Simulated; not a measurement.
A rate constant, worked out

An elementary step of AlNH6, singlet (AlH₃ + NH₃ → AlNH₄ ([NH2][AlH2]) + H₂; Al–H, H–N broken or loosened, Al–N, H–H formed or tightened). The start structure is the complex of the reactants, bound by 1.29 eV, and the electronic barrier above it is 1.386 eV by CCSD(T) at an estimated basis limit (MP2 extrapolated from triple and quadruple zeta, plus CCSD(T) − MP2 in triple zeta). Program: an electronic-structure code. Basis: def2-TZVPP and def2-QZVPP. Cores are frozen in the correlated methods. Extrapolation: Hartree–Fock as exp(−7.88 √X), correlation as X^−2.97. Harmonic wavenumbers at PBE0-D4/def2-TZVP, in cm⁻¹:

Start: 131, 375, 375, 423, 704, 704, 762, 780, 781, 1246, 1653, 1653, 1846, 1847, 1864, 3489, 3605, 3605.

Saddle: 1267i, 298, 421, 586, 610, 623, 729, 747, 752, 967, 1448, 1543, 1775, 1853, 1929, 1933, 3566, 3666.

Work out the transition-state-theory rate constant at 700 K from these numbers alone (harmonic vibrations; rotation, path degeneracy and anharmonicity left out), and the Wigner tunnelling factor. Use 1 cm⁻¹ = 1.2398 × 10⁻⁴ eV and k_B = 8.617 × 10⁻⁵ eV/K.

Zero-point energies, half the sums: start 25843/2 cm⁻¹ = 1.6021 eV; saddle, real modes only, 23446/2 cm⁻¹ = 1.4535 eV.
Barrier with zero-point energy: 1.386 + 1.4535 − 1.6021 = 1.2374 eV.
k_BT = 0.06032 eV, so the barrier is 20.51 k_BT.
Vibrational partition functions from the zero-point level, ln q = −Σ ln(1 − exp(−hν/k_BT)): start 4.667, saddle 3.411.
k = (k_BT/h) exp(ln q‡ − ln q) exp(−E0/k_BT), with log₁₀(k_BT/h in s⁻¹) = 13.16: log₁₀ k = 13.16 + (-1.256 − 20.51)/2.3026 = 3.71, so k ≈ 5 × 10^(3) s⁻¹.
Wigner factor: 1 + (hν‡/k_BT)²/24 = 1 + (2.60)²/24 = 1.28. A change of 1 kcal/mol (0.043 eV) in the barrier would change k by a factor of 2.1 at this temperature.

The T1 diagnostic stays at or below 0.011.

The step is the kind of exchange with an N–H group that builds nitride films in atomic layer and chemical vapour deposition.

Labels in which every atom is bracketed show which atoms are joined, not bond orders.

For scale, one of the runs: CCSD(T)/def2-TZVPP, 157 basis functions, launched by `dft run in.yaml --threads 2 --pin off --events-out ev --progress --plain --max-ram 4352MiB`. The run took 5.5 s on 2 CPU threads of an Intel Xeon 6975P-C (shared host), with 1.2 GiB of host memory at its peak.
